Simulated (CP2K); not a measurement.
# AlH2S2 (SMILES [SH][Al][SH]): PM6

Aim: the vertical electron affinity of AlH2S2 at PM6, from 2 runs. 

The results are computed with CP2K 2026.2.

## 1. The molecule

The species is AlH2S2 (5 atoms), meant as a doublet with charge 0. As SMILES, `[SH][Al][SH]`. The shape comes from GFN2-xTB, which is rough for such elements, and wasn't checked as a minimum. This is one conformer, not always the lowest.

Bond lengths: S1–Al2 2.229 Å, Al2–S3 2.229 Å, S1–H4 1.330 Å, S3–H5 1.332 Å. Angles: S1–Al2–S3 122.3°, Al2–S1–H4 93.9°, Al2–S3–H5 93.9°.

## 2. Energy and forces at PM6

calc.inp reads:

```
&FORCE_EVAL
    METHOD QS
    &DFT
        MULTIPLICITY 2
        UKS T
        &QS
            METHOD PM6
            EPS_DEFAULT 1.0E-10
            &SE
                &COULOMB
                    CUTOFF [angstrom] 50
                    RC_RANGE [angstrom] 0
                &END
                &EXCHANGE
                    CUTOFF [angstrom] 50
                    RC_RANGE [angstrom] 0
                &END
            &END
        &END
        &POISSON
            PERIODIC NONE
            POISSON_SOLVER ANALYTIC
        &END
        &SCF
            SCF_GUESS ATOMIC
            EPS_SCF 1.0E-06
            MAX_SCF 150
            ADDED_MOS 8
            &DIAGONALIZATION
                ALGORITHM STANDARD
            &END
            &MIXING
                METHOD DIRECT_P_MIXING
                ALPHA 0.4
            &END
        &END
        &PRINT
            &MOMENTS
                PERIODIC F
                REFERENCE COM
                MAX_MOMENT 1
            &END
            &MO ON
                ENERGIES T
                OCCUPATION_NUMBERS T
                NDIGITS 6
                &EACH
                    QS_SCF 0
                &END
                ADD_LAST NUMERIC
            &END
            &HIRSHFELD OFF
            &END
        &END
    &END
    &SUBSYS
        &CELL
            ABC 13.7 12.5 11
            PERIODIC NONE
        &END
        &COORD
            UNIT bohr
            S     -3.6236065    -0.4932185    -0.6324157
            Al    -0.6168822     2.2845466     0.3592558
            S      3.4257900     1.1719515     0.7673233
            H     -2.4933046    -2.3974388     0.5545779
            H      3.3080034    -0.5658596    -1.0487413
        &END
        &TOPOLOGY
            &CENTER_COORDINATES
            &END
        &END
    &END
    &PRINT
        &FORCES ON
        &END
    &END
&END

&GLOBAL
    PROJECT calc
    RUN_TYPE ENERGY_FORCE
    PRINT_LEVEL MEDIUM
&END
```

Started as:

```
$ OMP_NUM_THREADS=1 cp2k.psmp -i calc.inp -o calc.out
```

Standard output:

```text
CP2K| version string:                                       CP2K version 2026.2
[...]
 GLOBAL| Method name                                                        CP2K
[...]
 GLOBAL| Run type                                                   ENERGY_FORCE
[...]
                             - Atoms:                                          5
[...]
                             - Spherical basis functions:                     29
[...]
 Number of electrons:                                                          9
[...]
     1 P_Mix/Diag. 0.40E+00    0.0     0.51525589       -12.8353423677 -1.28E+01
[...]
    27 DIIS/Diag.  0.16E-06    0.0     0.00000052       -15.7163294926  2.30E-12
  *** SCF run converged in    27 steps ***
  Core-core repulsion energy [eV]:                            489.59235646905171
  Core Hamiltonian energy [eV]:                              -654.97226645792568
  Two-electron integral energy [eV]:                         -524.56632930338992
  Electronic energy [eV]:                                    -917.25543110962053
  Total energy [eV]:                                         -427.66307464056894
  Atomic reference energy [eV]:                               427.76645771975501
  Heat of formation [kcal/mol]:                                 2.38407063146828
[...]
 SE_DIPOLE| Moment [Debye]          0.03043480      -0.15612709       0.00968334
 SE_DIPOLE| Derivative [a.u.]       0.00000000       0.00000000       0.00000000
 ENERGY| Total FORCE_EVAL ( QS ) energy [hartree]            -15.716329492649463
 FORCES| Atomic forces [hartree/bohr]
 FORCES|   Atom     x               y               z               |f|
 FORCES|      1  8.71962601E-03  2.65429819E-02 -1.39111795E-03   2.79731474E-02
 FORCES|      2  4.03167505E-03 -1.53636433E-02 -2.22948654E-03   1.60395308E-02
 FORCES|      3 -2.05144584E-02  1.62519657E-02  7.56650029E-03   2.72437391E-02
 FORCES|      4  5.36447544E-03 -1.52414600E-02  6.65924057E-03   1.74764180E-02
 FORCES|      5  2.39868190E-03 -1.21898443E-02 -1.06051364E-02   1.63344696E-02
 FORCES| Sum    -2.32452946E-16  1.11022302E-16  9.71445147E-17
 FORCES| Total atomic force                                       2.75313240E-16
[...]
```

It took 0.26 s on 1 thread of Arm Neoverse V2, shared host.

## 3. The singlet anion at the same level

mol.inp reads:

```
&GLOBAL
 PROJECT mol
 RUN_TYPE ENERGY_FORCE
 PRINT_LEVEL MEDIUM
&END

&FORCE_EVAL
 METHOD QS
 &DFT
  CHARGE -1
  MULTIPLICITY 1
  &QS
   METHOD PM6
   EPS_DEFAULT 1.0E-10
   &SE
    &COULOMB
     CUTOFF [angstrom] 50
     RC_RANGE [angstrom] 0
    &END
    &EXCHANGE
     CUTOFF [angstrom] 50
     RC_RANGE [angstrom] 0
    &END
   &END
  &END
  &POISSON
   PERIODIC NONE
   POISSON_SOLVER ANALYTIC
  &END
  &SCF
   SCF_GUESS ATOMIC
   EPS_SCF 1.0E-06
   MAX_SCF 150
   ADDED_MOS 4
   &DIAGONALIZATION
    ALGORITHM STANDARD
   &END
   &MIXING
    METHOD DIRECT_P_MIXING
    ALPHA 0.4
   &END
  &END
  &PRINT
   &MOMENTS
    PERIODIC F
    REFERENCE COM
    MAX_MOMENT 1
   &END
   &MO ON
    ENERGIES T
    OCCUPATION_NUMBERS T
    NDIGITS 6
    &EACH
     QS_SCF 0
    &END
    ADD_LAST NUMERIC
   &END
   &HIRSHFELD OFF
   &END
  &END
 &END
 &SUBSYS
  &CELL
   ABC [angstrom] 13.7 12.5 11
   PERIODIC NONE
  &END
  &COORD
   UNIT bohr
   S     -3.6236065    -0.4932185    -0.6324157
   Al    -0.6168822     2.2845466     0.3592558
   S      3.4257900     1.1719515     0.7673233
   H     -2.4933046    -2.3974388     0.5545779
   H      3.3080034    -0.5658596    -1.0487413
  &END
  &TOPOLOGY
   &CENTER_COORDINATES
   &END
  &END
 &END
 &PRINT
  &FORCES ON
  &END
 &END
&END
```

Started as:

```
$ OMP_NUM_THREADS=1 cp2k.psmp mol.inp > mol.out
```

Standard output:

```text
CP2K| version string:                                       CP2K version 2026.2
[...]
 GLOBAL| Method name                                                        CP2K
[...]
 GLOBAL| Run type                                                   ENERGY_FORCE
[...]
                             - Atoms:                                          5
[...]
                             - Spherical basis functions:                     29
[...]
 Number of electrons:                                                         18
[...]
     1 P_Mix/Diag. 0.40E+00    0.0     0.74834700       -12.0462016398 -1.20E+01
[...]
    24 DIIS/Diag.  0.71E-07    0.0     0.00000039       -15.7914013159 -1.07E-14
  *** SCF run converged in    24 steps ***
  Core-core repulsion energy [eV]:                            489.59235646905171
  Core Hamiltonian energy [eV]:                              -682.56841057118936
  Two-electron integral energy [eV]:                         -473.45965747350789
  Electronic energy [eV]:                                    -919.29823930794328
  Total energy [eV]:                                         -429.70588283889163
  Atomic reference energy [eV]:                               427.76645771975501
  Heat of formation [kcal/mol]:                               -44.72420926972733
[...]
 SE_DIPOLE| Moment [Debye]         -0.52072395       1.93798655       0.32615746
 SE_DIPOLE| Derivative [a.u.]       0.00000000       0.00000000       0.00000000
 ENERGY| Total FORCE_EVAL ( QS ) energy [hartree]            -15.791401315863727
 FORCES| Atomic forces [hartree/bohr]
 FORCES|   Atom     x               y               z               |f|
 FORCES|      1 -1.21289307E-02 -1.44876105E-02 -9.46448991E-03   2.11324013E-02
 FORCES|      2 -1.47836255E-02  5.48946964E-02  8.39155437E-03   5.74665247E-02
 FORCES|      3  1.84387543E-02 -9.66583855E-03  5.47418599E-03   2.15263282E-02
 FORCES|      4  9.51541020E-04 -1.78324056E-02  4.16567004E-03   1.83372007E-02
 FORCES|      5  7.52226093E-03 -1.29088417E-02 -8.56692050E-03   1.72225065E-02
 FORCES| Sum    -1.43982049E-16 -5.55111512E-17  8.32667268E-17
 FORCES| Total atomic force                                       1.75344421E-16
[...]
```

Wall time 0.22 s (1 thread of Arm Neoverse V2, shared host).

## 4. What came out

At PM6:

| quantity | value |
| --- | --- |
| doublet AlH2S2: total energy | -15.71633 Eh |
| doublet AlH2S2: dipole moment | 0.16 D |
| doublet AlH2S2: HOMO energy (highest over α and β) | -8.34 eV |
| doublet AlH2S2: LUMO energy (lowest over α and β) | -1.45 eV |
| doublet AlH2S2: heat of formation at this unrelaxed shape | 2.4 kcal/mol |
| doublet AlH2S2: largest force on an atom | 1.438 eV/Å |
| singlet anion: total energy | -15.79140 Eh |
| singlet anion: HOMO energy | -2.56 eV |
| singlet anion: LUMO energy | 5.39 eV |
| singlet anion: HOMO–LUMO gap | 7.95 eV |
| singlet anion: heat of formation at this unrelaxed shape | -44.7 kcal/mol |
| singlet anion: largest force on an atom | 2.955 eV/Å |
| vertical electron affinity (to the singlet anion) | 2.043 eV |

What this shows: At fixed nuclei the extra electron is bound by 2.04 eV (47 kcal/mol). The largest force (doublet AlH2S2) is 1.44 eV/Å: the shape isn't a stationary point for this species at this level. A minimal valence basis can't be trusted even for the sign of an electron affinity.
